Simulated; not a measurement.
`CCC(Cl)Cl` + H₂O → `CCC(O)Cl` + HCl at 700 K and 1 bar (formal hydrolysis of a C–Cl bond).

Calculated with an electronic-structure code (gas phase, PBE0-D4/def2-TZVP geometries, no zero-point term in ΔE). CCSD(T)/CBS is the MP2 limit (def2-TZVPP, def2-QZVPP) plus CCSD(T) − MP2 in def2-TZVPP, frozen cores. This one scheme is used for every species. One conformer a species, not always the lowest.

```csv
species,CCSD(T)/CBS energy (Eh),H − E (kJ/mol),S (J/(mol·K))
`CCC(Cl)Cl`,-1037.33197,298.2,441.5
H₂O,-76.37941,80.5,218.4
`CCC(O)Cl`,-653.33007,337.8,442.3
HCl,-460.38127,38.4,211.8
```

H − E and S are ideal-gas, rigid-rotor, harmonic terms from PBE0-D4/def2-TZVP, for one conformer and one mirror image of each species. 1 Eh = 2625.50 kJ/mol, R = 8.31446 J/(mol·K).

Problem. By hand: ΔE, ΔH, ΔS and ΔG.

Solution. ΔE = (-653.33007) + (-460.38127) − (-1037.33197) − (-76.37941) = 0.00004 Eh = 0.1 kJ/mol. Δ(H − E) = 337.8 + 38.4 − 298.2 − 80.5 = -2.5, so ΔH = -2.4 kJ/mol. ΔS = 442.3 + 211.8 − 441.5 − 218.4 = -5.8 J/(mol·K). ΔG = -2.4 − 700 × (-5.8)/1000 = 1.7 kJ/mol.

Problem. By hand: the equilibrium constant, and the temperature at which ΔG would vanish if ΔH and ΔS stayed fixed.

Solution. log₁₀ K = −ΔG/(RT ln 10) = -0.1. ΔG = 0 at ΔH/ΔS = 414 K, though so small a ΔH makes that figure unsure.

TΔS isn't small against ΔH here. The sign of ΔG lies within the doubt. A doubt of 5 kJ/mol in ΔE shifts log₁₀ K by 0.4 here. Other conformers and mirror images would add mixing entropy, several J/(mol·K) or more a flexible species. These are equilibria of isolated gas molecules and say nothing of rates. Largest T1 diagnostic: 0.010 (customary marks: 0.02 for closed shells, 0.045 for open ones).

Wall-clock times of runs on species here (2 to 12 atoms): CCSD(T)/def2-QZVPP single point (2 runs), 0.95 to 1.4 s each on 2 threads; PBE0-D4/def2-TZVP relaxation (4 runs), 0.65 to 27 s each on 2 to 4 threads; MP2/def2-QZVPP single point (2 runs), 24 to 32 s each on 4 threads; PBE0-D4/def2-TZVP vibrational analysis (4 runs), 0.8 s to 2.9 min each on 2 to 4 threads. The processor was Arm Neoverse V1 (where recorded). Some hosts were shared, and the program was a development build.
